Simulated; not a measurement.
The input, for the program:

```yaml
crystal:
  periodic: [false, false, false]
  atoms:
    - {symbol: C, position_ang: [0.000000, -0.088918, 1.623428]}
    - {symbol: Ga, position_ang: [0.000000, 0.009148, -0.287682]}
    - {symbol: H, position_ang: [0.000000, 0.334283, 2.622499]}
    - {symbol: H, position_ang: [0.000000, 1.420032, -0.970828]}
    - {symbol: H, position_ang: [0.000000, -1.327540, -1.096565]}
basis:
  gaussian: {orbitals: STO-3G}
magnetization: {spin_polarized: false, initial_magnetization: 4}
correlation: {method: sc_nevpt2, electrons: outside_noble_gas, active_space: {window: {electrons: 2, orbitals: 200}}}
```

```sh
$ dft run in.yaml --threads 1 --pin off --events-out ev --progress --plain --max-ram 2393MiB
```

**Question.** How does this run end?

**Answer.** Stopped by an error. The input was made wrong on purpose (impossible active window), so the run isn't a sound calculation of what was asked.
```
280 factors; integrals over basis functions are off by at most 5.2e-5 eV
mean field evaluation 1: about -52777.6396 eV, gradient 5.0e1 eV
mean field evaluation 2: about -52777.6649 eV, gradient 5.0e1 eV
mean field evaluation 4: about -52787.1383 eV, gradient 2.0e1 eV
mean field evaluation 8: about -52789.1240 eV, gradient 1.1e0 eV
mean field evaluation 16: about -52789.1318 eV, gradient 1.6e-2 eV
mean field evaluation 32: about -52789.2252 eV, gradient 1.3e-2 eV
mean field evaluation 64: about -52789.2252 eV, gradient 2.2e-4 eV
mean field evaluation 96: about -52789.2252 eV, gradient 3.1e-2 eV
mean field evaluation 128: about -52789.2147 eV, gradient 2.1e-1 eV
mean field evaluation 160: about -52789.1673 eV, gradient 2.5e-3 eV
mean field evaluation 192: about -52789.1322 eV, gradient 5.5e-2 eV
mean field evaluation 224: about -52789.1983 eV, gradient 4.5e-2 eV
mean field evaluation 256: about -52789.1673 eV, gradient 6.8e-3 eV
mean field -52789.22524723 eV, -1939.9682460136 hartree, gradient 2.0e-6 eV, S^2 6.000000; 18 other end points of the search recorded, 0 dependent functions left out
reference -52789.22524723 eV, -1939.9682460136 hartree; 22, 18 occupied and 4, 8 virtual orbitals, 280 factors
Error: 2 electrons in 200 orbitals form no window around the highest filled level of the reference
```

Cost: the run behind this (5 atoms in its input) lasted 1.2 s of wall time on one thread of Intel Xeon 6975P-C. The host was shared with other jobs. The program was a development build.
